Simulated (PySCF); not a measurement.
Lewis adducts of B(Cl)3. Gas-phase values, no solvent. One relaxed conformer stands for each flexible species; it need not be the lowest. Strings in code marks are SMILES.

Calculation: PBE-D3(BJ)/def2-TZVP // B3LYP-D3(BJ)/def2-SVP (PySCF). 

| species | HOMO–LUMO gap (eV) | LUMO (eV) |
|---|---|---|
| adduct with NH3 | 5.52 | -1.14 |
| free base NH3 (`N`) | 6.26 | – |
| adduct with H2O | [?] | -1.37 |
| adduct with O(CH3)2 ([B(Cl)3(O(CH3)2)]) | 6.20 | -0.45 |
| free base O(CH3)2 (`COC`) | [?] | – |
| free base pyridine (`c1ccncc1`) | 4.04 | -1.80 |
| adduct with CH3CN | 3.80 | -2.53 |
| free base CH3CN (`CC#N`) | 7.79 | [?] |

### Question
Fill in the missing entries.

### Answer

- adduct with H2O, HOMO–LUMO gap (eV): 5.59
- free base O(CH3)2 (`COC`), HOMO–LUMO gap (eV): 6.38
- free base CH3CN (`CC#N`), LUMO (eV): -0.28
